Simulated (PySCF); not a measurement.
Gas-phase reaction: F + OH → FO + H

Method: PySCF energies plus ideal-gas RRHO corrections (1 bar). The comparison is the NASA 1993 polynomial table, which mixes measured and estimated data. † marks an energy on the PBE0/def2-TZVP geometry and frequencies; other levels use their own. MP2 and CCSD(T) freeze the core. 6-31G* has spherical d functions here. Open shells (unrestricted): F (multiplicity 2, electronic degeneracy 6), OH (multiplicity 2, electronic degeneracy 4), FO (multiplicity 2, electronic degeneracy 4), H (multiplicity 2). Spin-orbit splitting is ignored; it lowers the true energy and changes the entropy of F, OH, FO. B3LYP is the form with VWN-RPA correlation. MP2 isn't extrapolated to the basis-set limit; its ΔH°(298 K) is 208.9 kJ in def2-SVP and 209.9 kJ in def2-TZVPP. CCSD(T) isn't extrapolated to the basis-set limit; its ΔH°(298 K) is 218.0 kJ in def2-SVP and 220.4 kJ in def2-TZVPP. The harmonic model lacks anharmonicity and excited electronic states, which grow with temperature; levels with a mode under 35 cm⁻¹ are left out. The table's entry may be an old estimate for OH, FO (not checked at source).

```
level                ΔH°(298 K), kJ  minus table  ΔG°(1600 K), kJ
-------------------  --------------  -----------  ---------------
table                         208.1            -            221.9
B3LYP/6-31G*                  167.1        -41.0            182.4
B3LYP/def2-TZVP†              198.5         -9.6            214.2
BLYP/def2-TZVP†               157.6        -50.5            173.3
CCSD(T)/def2-TZVPP†           220.4         12.3            236.2
M06-2X/def2-TZVP†             210.2          2.1            225.9
MP2/def2-TZVPP†               209.9          1.8            225.6
r2SCAN/def2-TZVP†             187.9        -20.2            203.6
LDA/def2-TZVP†                 89.9       -118.2            105.6
ωB97X-V/def2-TZVP†            188.9        -19.2            204.7
```
